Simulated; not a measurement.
The input (input.yaml):

```yaml
crystal:
  periodic: [false, false, false]
  atoms:
    - { symbol: C, position_ang: [-0.911653, 1.056407, -0.342321] }
    - { symbol: S, position_ang: [0.434332, 0.722321, 1.013606] }
    - { symbol: Si, position_ang: [1.178399, -1.302973, 0.451904] }
    - { symbol: H, position_ang: [-1.651197, 0.245843, -0.337698] }
    - { symbol: H, position_ang: [-0.426869, 1.14605, -1.322008] }
    - { symbol: H, position_ang: [-1.38244, 2.004456, -0.050616] }
    - { symbol: H, position_ang: [2.649336, -1.499232, 0.251938] }
    - { symbol: H, position_ang: [0.202294, -2.429971, 0.279395] }
magnetization:
  spin_polarized: true
  initial_magnetization: 1
basis:
  gaussian: { orbitals: "6-31G" }
hamiltonian:
  xc: blyp
  dispersion: d4
phonons: {}
```

Launched with:

```bash
$ dft run input.yaml --threads 1 --pin off --max-ram 2048MiB --backend cpu --events-out ev --progress --plain --runs-dir out
```

Hardware: 1 thread of Intel(R) Xeon(R) Processor @ 2.70GHz, on a shared host.

Q: Roughly how long does this run take, and how much memory?

A: 90 s, with a peak of 0.12 GiB, for 0 ionic steps.
